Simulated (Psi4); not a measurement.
# U-wB97M-V/aug-cc-pVDZ run of CH5Si (SMILES C[SiH2])

What is the vertical ionisation energy of CH5Si at U-wB97M-V/aug-cc-pVDZ? 

The results are computed with Psi4 1.11.

2 further runs of the same task are left out: 2 set aside as unsound or not needed.

**1. Starting point**

CH5Si has 7 atoms, charge 0, and is taken as a doublet. SMILES: `C[SiH2]`. The shape is that of a PBE0-D4/def2-TZVP optimisation.

Bond lengths: C1–Si2 1.875 Å, C1–H3 1.094 Å, C1–H4 1.092 Å, C1–H5 1.092 Å, Si2–H6 1.491 Å, Si2–H7 1.490 Å. Angles: C1–Si2–H6 111.8°, C1–Si2–H7 111.8°, Si2–C1–H3 110.5°, Si2–C1–H4 110.8°, Si2–C1–H5 110.8°, H6–Si2–H7 109.5°, H3–C1–H4 108.1°, H3–C1–H5 108.2°, H4–C1–H5 108.3°.

**2. A single-point energy at U-wB97M-V/aug-cc-pVDZ**

Contents of job.json:

```json
{
  "schema_name": "qcschema_input",
  "schema_version": 1,
  "molecule": {
    "schema_name": "qcschema_molecule",
    "schema_version": 2,
    "symbols": ["C", "Si", "H", "H", "H", "H", "H"],
    "geometry": [-0.23168042, -1.51782802, 0.17990193, 0.33296974, 1.95548859, 0.593374, -0.38701591, -1.99347209, -1.82660927, 1.32129651, -2.61405815, 0.98171272, -1.97873223, -2.09324963, 1.11399355, -1.79807441, 3.48919032, -0.42651119, 2.74123672, 2.77411795, -0.61605072],
    "molecular_charge": 0,
    "molecular_multiplicity": 2,
    "fix_symmetry": "c1"
  },
  "driver": "energy",
  "model": {
    "method": "wb97m-v",
    "basis": "aug-cc-pVDZ"
  },
  "keywords": {
    "reference": "uks",
    "puream": true,
    "e_convergence": 1e-09,
    "d_convergence": 1e-08,
    "scf_type": "pk",
    "dft_radial_points": 99,
    "dft_spherical_points": 590,
    "maxiter": 100
  }
}
```

Command:

```
$ psi4 --qcschema job.json -n 1 --memory 2200MB
```

stdout:

```text
[...]
  Running in c1 symmetry.
[...]
  Nuclear repulsion =   55.683077169544077
[...]
  Multiplicity = 2
[...]
  Nalpha       = 13
  Nbeta        = 12
[...]
    Number of basis functions: 95
[...]
   @UKS iter   1:  -330.33146788699719   -4.40144e-01   5.69151e-03 DIIS/ADIIS
[...]
   @UKS iter  12:  -330.48912743254266   -4.37694e-12   3.25150e-09 DIIS
[...]
   @S^2 Observed:                7.509947561E-01
[...]
    Orbital Energies [Eh]
    ---------------------
    Alpha Occupied:
       1A    -66.426502     2A    -10.349958     3A     -5.450609
       4A     -3.769206     5A     -3.763067     6A     -3.762791
       7A     -0.827414     8A     -0.622952     9A     -0.518646
      10A     -0.515983    11A     -0.432033    12A     -0.427899
      13A     -0.280601
    Alpha Virtual:
      14A      0.016075    15A      0.031706    16A      0.037518
      17A      0.039367    18A      0.059616    19A      0.068329
      20A      0.070951    21A      0.075187    22A      0.117763
      23A      0.130861    24A      0.133028    25A      0.138462
[...]
  @UKS Final Energy:  -330.48912743254266
   => Energetics <=
    Nuclear Repulsion Energy =             55.6830771695440774
    One-Electron Energy =                -565.4593375866915039
    Two-Electron Energy =                 199.9614720032795958
    DFT Exchange-Correlation Energy =     -20.7767988101412833
    Empirical Dispersion Energy =           0.0000000000000000
    VV10 Nonlocal Energy =                  0.1024597914664681
    Total Energy =                       -330.4891274325426593
[...]
 Multipole Moments:
 ------------------------------------------------------------------------------------
     Multipole            Electronic (a.u.)      Nuclear  (a.u.)        Total (a.u.)
 ------------------------------------------------------------------------------------
 L = 1.  Multiply by 2.5417464519 to convert [e a0] to [Debye]
 Dipole X            :          0.3470447           -0.4025338           -0.0554892
 Dipole Y            :          1.8471810           -2.1903070           -0.3431260
 Dipole Z            :          1.3345855           -1.3721925           -0.0376070
 Magnitude           :                                                    0.3496124
[...]
```

The result, in JSON:

```text
{
 "driver": "energy",
 "model": {
  "method": "wb97m-v",
  "basis": "aug-cc-pVDZ"
 },
 "success": true,
 "return_result": -330.48912743254266,
 "properties": {
  "calcinfo_nbasis": 95,
  "calcinfo_nmo": 95,
  "calcinfo_nalpha": 13,
  "calcinfo_nbeta": 12,
  "calcinfo_natom": 7,
  "nuclear_repulsion_energy": 55.68307716954408,
  "return_energy": -330.48912743254266,
  "scf_one_electron_energy": -565.4593375866915,
  "scf_two_electron_energy": 199.9614720032796,
  "scf_vv10_energy": 0.10245979146646807,
  "scf_xc_energy": -20.776798810141283,
  "scf_dipole_moment": [-0.05548917095060385, -0.3431260243059291, -0.0376070368947663],
  "scf_total_energy": -330.48912743254266,
  "scf_iterations": 12
 }
}
```

Wall time 3.1 min (1 thread of Intel Xeon Platinum 8488C (Sapphire Rapids), shared host); peak memory 1.5 GiB.

**3. The singlet cation, same level**

Contents of ch5si.json:

```json
{
  "schema_name": "qcschema_input",
  "schema_version": 1,
  "molecule": {
    "schema_name": "qcschema_molecule",
    "schema_version": 2,
    "symbols": ["C", "Si", "H", "H", "H", "H", "H"],
    "geometry": [-0.23168042, -1.51782802, 0.17990193, 0.33296974, 1.95548859, 0.593374, -0.38701591, -1.99347209, -1.82660927, 1.32129651, -2.61405815, 0.98171272, -1.97873223, -2.09324963, 1.11399355, -1.79807441, 3.48919032, -0.42651119, 2.74123672, 2.77411795, -0.61605072],
    "molecular_charge": 1,
    "molecular_multiplicity": 1,
    "fix_symmetry": "c1"
  },
  "driver": "energy",
  "model": {
    "method": "wb97m-v",
    "basis": "aug-cc-pVDZ"
  },
  "keywords": {
    "puream": true,
    "e_convergence": 1e-09,
    "d_convergence": 1e-08,
    "scf_type": "pk",
    "dft_radial_points": 99,
    "dft_spherical_points": 590
  }
}
```

Command:

```
$ psi4 --qcschema ch5si.json -n 1 --memory 2200MB
```

stdout:

```text
[...]
  Running in c1 symmetry.
[...]
  Nuclear repulsion =   55.683077169544077
[...]
  Multiplicity = 1
[...]
  Nalpha       = 12
  Nbeta        = 12
[...]
    Number of basis functions: 95
[...]
   @RKS iter   1:  -330.04171488612889   -1.50391e-01   5.43489e-03 DIIS/ADIIS
[...]
   @RKS iter  11:  -330.19404566283498   -3.43903e-11   7.51983e-09 DIIS
[...]
    Orbital Energies [Eh]
    ---------------------
    Doubly Occupied:
       1A    -66.745350     2A    -10.574492     3A     -5.763324
       4A     -4.083497     5A     -4.073696     6A     -4.073208
       7A     -1.050334     8A     -0.868958     9A     -0.737010
      10A     -0.728941    11A     -0.674372    12A     -0.664229
[...]
  @RKS Final Energy:  -330.19404566283498
   => Energetics <=
    Nuclear Repulsion Energy =             55.6830771695440774
    One-Electron Energy =                -558.8067369851905823
    Two-Electron Energy =                 193.4812424152991639
    DFT Exchange-Correlation Energy =     -20.6514952238634493
    Empirical Dispersion Energy =           0.0000000000000000
    VV10 Nonlocal Energy =                  0.0998669613757999
    Total Energy =                       -330.1940456628349807
[...]
 Multipole Moments:
 ------------------------------------------------------------------------------------
     Multipole            Electronic (a.u.)      Nuclear  (a.u.)        Total (a.u.)
 ------------------------------------------------------------------------------------
 L = 1.  Multiply by 2.5417464519 to convert [e a0] to [Debye]
 Dipole X            :          0.4832188           -0.4025338            0.0806850
 Dipole Y            :          2.6074302           -2.1903070            0.4171232
 Dipole Z            :          1.7270432           -1.3721925            0.3548507
 Magnitude           :                                                    0.5535529
[...]
```

The result, in JSON:

```text
{
 "driver": "energy",
 "model": {
  "method": "wb97m-v",
  "basis": "aug-cc-pVDZ"
 },
 "success": true,
 "return_result": -330.194045662835,
 "properties": {
  "calcinfo_nbasis": 95,
  "calcinfo_nmo": 95,
  "calcinfo_nalpha": 12,
  "calcinfo_nbeta": 12,
  "calcinfo_natom": 7,
  "nuclear_repulsion_energy": 55.68307716954408,
  "return_energy": -330.194045662835,
  "scf_one_electron_energy": -558.8067369851906,
  "scf_two_electron_energy": 193.48124241529916,
  "scf_vv10_energy": 0.0998669613757999,
  "scf_xc_energy": -20.65149522386345,
  "scf_dipole_moment": [0.08068495146524435, 0.41712316981916775, 0.35485068794667285],
  "scf_total_energy": -330.194045662835,
  "scf_iterations": 11
 }
}
```

Wall time 2.5 min (1 thread of Intel Xeon Platinum 8488C (Sapphire Rapids), shared host); peak memory 1.5 GiB.

**4. What came out**

At U-wB97M-V/aug-cc-pVDZ:

| quantity | value |
| --- | --- |
| doublet CH5Si: total energy | -330.48913 Eh |
| doublet CH5Si: dipole moment | 0.89 D |
| doublet CH5Si: HOMO energy (highest over α and β) | -7.64 eV |
| doublet CH5Si: LUMO energy (lowest over α and β) | -0.63 eV |
| doublet CH5Si: ⟨S²⟩ | 0.751 |
| singlet cation: total energy | -330.19405 Eh |
| singlet cation: HOMO energy | -18.07 eV |
| singlet cation: LUMO energy | -8.34 eV |
| singlet cation: HOMO–LUMO gap | 9.73 eV |
| vertical ionisation energy (to the singlet cation) | 8.030 eV |

**Reading.** The vertical ionisation energy comes to 8.03 eV (185 kcal/mol). 
